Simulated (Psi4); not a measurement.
# MP3/6-31G(d) (density fitting, density fitting for correlation, Cartesian functions) run of SiNH4O− (SMILES N[SiH-]O)

What is the vertical electron affinity of SiNH4O− at MP3/6-31G* (density fitting, density fitting for correlation, Cartesian functions)? 

Program for the calculation: Psi4 1.11.

3 further runs of the same task are left out: 3 set aside as unsound or not needed.

## Step 1: The molecule

SiNH4O− has 7 atoms, charge -1, and is taken as a singlet. SMILES: `N[SiH-]O`. Geometry: relaxed at GFN2-xTB. This is one conformer, not always the lowest.

Bond lengths: N1–Si2 1.835 Å, Si2–O3 1.697 Å, N1–H4 1.017 Å, N1–H5 1.016 Å, Si2–H6 1.554 Å, O3–H7 0.962 Å. Angles: N1–Si2–O3 100.2°, N1–Si2–H6 94.0°, O3–Si2–H6 101.8°, Si2–N1–H4 110.5°, Si2–N1–H5 109.5°, Si2–O3–H7 113.4°, H4–N1–H5 105.9°.

## Step 2: Energy and gradient at MP3/6-31G(d) (density fitting, density fitting for correlation, Cartesian functions)

The input, job.dat:

```
memory 1600 MB

molecule molecule1 {
  -1 1
  N     -1.77681499     0.15180170    -0.92587131
  Si     0.77129172     1.18107883     1.18799523
  O      3.26070353    -0.34311757    -0.14150269
  H     -1.66573689     1.06918814    -2.61010862
  H     -3.47197491     0.64199666    -0.17119029
  H      0.01387059    -0.66724340     3.34118697
  H      2.86867985    -2.03372326    -0.68050927
  units au
}

set globals {
  basis 6-31G*
  reference rhf
  scf_type df
  mp_type df
}

e, wfn = gradient("mp3", return_wfn=True)
print_variables()
```

The run is started by

```
$ psi4 -i job.dat -o job.out -n 1
```

job.out:

```text
[...]
  Running in c1 symmetry.
[...]
  Nuclear repulsion =  108.376372024608187
[...]
  Multiplicity = 1
[...]
  Nalpha       = 17
  Nbeta        = 17
[...]
    Number of basis functions: 57
[...]
   @DF-RHF iter   1:  -420.36260293751752   -8.23061e-01   1.07869e-02 ADIIS/DIIS
[...]
   @DF-RHF iter  15:  -420.54845031333889   -7.38964e-13   9.39182e-11 DIIS
[...]
    Orbital Energies [Eh]
    ---------------------
    Doubly Occupied:
       1A    -68.526956     2A    -20.327681     3A    -15.320104
       4A     -5.875601     5A     -3.981444     6A     -3.980629
       7A     -3.978861     8A     -1.097190     9A     -0.905302
      10A     -0.485785    11A     -0.426829    12A     -0.406589
      13A     -0.308080    14A     -0.287679    15A     -0.235241
      16A     -0.211212    17A     -0.032042
[...]
  @DF-RHF Final Energy:  -420.54845031333889
   => Energetics <=
    Nuclear Repulsion Energy =            108.3763720246081874
    One-Electron Energy =                -805.0751970152000467
    Two-Electron Energy =                 276.1503746772530121
    Total Energy =                       -420.5484503133388898
[...]
 Multipole Moments:
 ------------------------------------------------------------------------------------
     Multipole            Electronic (a.u.)      Nuclear  (a.u.)        Total (a.u.)
 ------------------------------------------------------------------------------------
 L = 1.  Multiply by 2.5417464519 to convert [e a0] to [Debye]
 Dipole X            :          2.0929757           -2.5989123           -0.5059366
 Dipole Y            :          0.7180922           -1.4022256           -0.6841334
 Dipole Z            :         -0.3451503           -0.6211001           -0.9662504
 Magnitude           :                                                    1.2874976
[...]
	Warning: cc_lambda option is changed to TRUE
	For this residual convergence, default PCG convergence is:     1.00e-07
[...]
	DF-MP2 Total Energy (a.u.)         :  -420.99674877030390
[...]
	DF-MP3 Total Energy (a.u.)         :  -421.01620815494363
[...]
```

Wall time 3.3 s (1 thread of Intel Xeon Platinum 8488C (Sapphire Rapids), shared host); peak memory 0.62 GiB.

## Step 3: Doublet [SiNH4O]2−

The input, input.json:

```json
{
  "schema_name": "qcschema_input",
  "schema_version": 1,
  "molecule": {
    "schema_name": "qcschema_molecule",
    "schema_version": 2,
    "symbols": ["N", "Si", "O", "H", "H", "H", "H"],
    "geometry": [-1.77681499, 0.1518017, -0.92587131, 0.77129172, 1.18107883, 1.18799523, 3.26070353, -0.34311757, -0.14150269, -1.66573689, 1.06918814, -2.61010862, -3.47197491, 0.64199666, -0.17119029, 0.01387059, -0.6672434, 3.34118697, 2.86867985, -2.03372326, -0.68050927],
    "molecular_charge": -2,
    "molecular_multiplicity": 2
  },
  "driver": "gradient",
  "model": {
    "method": "mp3",
    "basis": "6-31G*"
  },
  "keywords": {
    "reference": "uhf",
    "scf_type": "df",
    "mp_type": "df"
  }
}
```

The run is started by

```
$ psi4 --qcschema input.json -n 1 --memory 1600MB
```

stdout:

```text
[...]
  Running in c1 symmetry.
[...]
  Nuclear repulsion =  108.376372024608187
[...]
  Multiplicity = 2
[...]
  Nalpha       = 18
  Nbeta        = 17
[...]
    Number of basis functions: 57
[...]
   @DF-UHF iter   1:  -419.91215306458184   -3.72612e-01   1.26968e-02 DIIS/ADIIS
[...]
   @DF-UHF iter  31:  -420.20063623575390    2.27374e-13   9.62289e-11 DIIS
[...]
   @S^2 Observed:                7.660080708E-01
[...]
    Orbital Energies [Eh]
    ---------------------
    Alpha Occupied:
       1A    -68.317162     2A    -20.120800     3A    -15.112254
       4A     -5.660087     5A     -3.767852     6A     -3.766339
       7A     -3.764062     8A     -0.897293     9A     -0.707309
      10A     -0.277438    11A     -0.224981    12A     -0.201124
      13A     -0.106460    14A     -0.084760    15A     -0.037117
      16A     -0.011525    17A      0.171445    18A      0.334020
    Alpha Virtual:
      19A      0.549142    20A      0.607293    21A      0.636810
      22A      0.677156    23A      0.741010    24A      0.788826
      25A      0.867787    26A      0.944361    27A      0.989131
[...]
  @DF-UHF Final Energy:  -420.20063623575390
   => Energetics <=
    Nuclear Repulsion Energy =            108.3763720246081874
    One-Electron Energy =                -811.8164129501548132
    Two-Electron Energy =                 283.2394046897927637
    Total Energy =                       -420.2006362357539047
  UHF NO Occupations:
  HONO-2 :   16  A 1.9991789
  HONO-1 :   17  A 1.9934641
[...]
 Multipole Moments:
 ------------------------------------------------------------------------------------
     Multipole            Electronic (a.u.)      Nuclear  (a.u.)        Total (a.u.)
 ------------------------------------------------------------------------------------
 L = 1.  Multiply by 2.5417464519 to convert [e a0] to [Debye]
 Dipole X            :          2.3451823           -2.5989123           -0.2537300
 Dipole Y            :         -0.1541556           -1.4022256           -1.5563812
 Dipole Z            :         -1.2771259           -0.6211001           -1.8982260
 Magnitude           :                                                    2.4677851
[...]
	Warning: cc_lambda option is changed to TRUE
	For this residual convergence, default PCG convergence is:     1.00e-07
[...]
	DF-SCS-MP2 Total Energy (a.u.)     :  -420.64648217870712
	DF-SOS-MP2 Total Energy (a.u.)     :  -420.64073333290924
	DF-SCS(N)-MP2 Total Energy (a.u.)  :  -420.40973727025721
[...]
	DF-MP2 Total Energy (a.u.)         :  -420.65797987030271
[...]
	DF-MP3 Total Energy (a.u.)         :  -420.67615565761014
[...]
```

The result, in JSON:

```text
{
 "driver": "gradient",
 "model": {
  "method": "mp3",
  "basis": "6-31G*"
 },
 "success": true,
 "return_result": [0.008060710176450492, 0.04184935394435252, 0.023698805444880122, 0.018736680188006782, -0.06482766527383532, -0.05556335058388129, -0.03633088685593577, 0.007388520390290587, 0.025724547305756573, 0.0018126291039432668, -0.011261566768930864, 0.0091000262229457, -0.0035735454511471865, -0.007111001881512757, -0.003154316976067717, 0.0023431956136044096, 0.008726564503141576, -0.007807221701740641, 0.00895121722592121, 0.025235795085619017, 0.008001510288037528],
 "properties": {
  "calcinfo_nbasis": 57,
  "calcinfo_nmo": 57,
  "calcinfo_nalpha": 18,
  "calcinfo_nbeta": 17,
  "calcinfo_natom": 7,
  "nuclear_repulsion_energy": 108.37637202460819,
  "return_energy": -420.67615565761014,
  "return_gradient": [0.008060710176450492, 0.04184935394435252, 0.023698805444880122, 0.018736680188006782, -0.06482766527383532, -0.05556335058388129, -0.03633088685593577, 0.007388520390290587, 0.025724547305756573, 0.0018126291039432668, -0.011261566768930864, 0.0091000262229457, -0.0035735454511471865, -0.007111001881512757, -0.003154316976067717, 0.0023431956136044096, 0.008726564503141576, -0.007807221701740641, 0.00895121722592121, 0.025235795085619017, 0.008001510288037528],
  "scf_one_electron_energy": -811.8164129501548,
  "scf_two_electron_energy": 283.23940468979276,
  "scf_dipole_moment": [-0.253729998052834, -1.55638119363077, -1.898226041850279],
  "scf_total_energy": -420.2006362357539,
  "scf_iterations": 31,
  "mp2_same_spin_correlation_energy": -0.11880740596777427,
  "mp2_opposite_spin_correlation_energy": -0.3385362285810274,
  "mp2_singles_energy": 0.0,
  "mp2_doubles_energy": -0.45734363454880167,
  "mp2_correlation_energy": -0.4573436345488062,
  "mp2_total_energy": -420.6579798703027
 }
}
```

Wall time 4.8 s (1 thread of Intel Xeon Platinum 8488C (Sapphire Rapids), shared host); peak memory 0.62 GiB.

## Step 4: Results

At MP3/6-31G* (density fitting, density fitting for correlation, Cartesian functions):

| quantity | value |
| --- | --- |
| singlet SiNH4O−: total energy | -421.01621 Eh |
| singlet SiNH4O−: HOMO energy (Hartree–Fock orbitals) | -0.87 eV |
| singlet SiNH4O−: LUMO energy (Hartree–Fock orbitals) | 9.81 eV |
| singlet SiNH4O−: HOMO–LUMO gap (to an unbound level, set by the basis) | 10.68 eV |
| singlet SiNH4O−: correlation energy | -467.8 mEh |
| singlet SiNH4O−: largest force on an atom | 1.581 eV/Å |
| doublet [SiNH4O]2−: total energy | -420.67616 Eh |
| doublet [SiNH4O]2−: HOMO energy (Hartree–Fock orbitals) (highest over α and β) | 9.09 eV |
| doublet [SiNH4O]2−: LUMO energy (Hartree–Fock orbitals) (lowest over α and β) | 14.94 eV |
| doublet [SiNH4O]2−: correlation energy | -475.5 mEh |
| doublet [SiNH4O]2−: ⟨S²⟩ of the reference determinant | 0.766 |
| doublet [SiNH4O]2−: largest force on an atom | 4.495 eV/Å |
| vertical electron affinity (to the doublet dianion) | -9.253 eV |

**Reading.** The dianion lies 9.25 eV (213 kcal/mol) above the anion: the electron isn't bound at this level, and such a value depends on the basis. Without diffuse functions anions come out too high. The largest force (singlet SiNH4O−) is 1.58 eV/Å: the shape isn't a stationary point for this species at this level. The HOMO (doublet [SiNH4O]2−) lies at positive energy, 9.09 eV: the electron is unbound at this level or held by a compact basis; values depend on the basis.
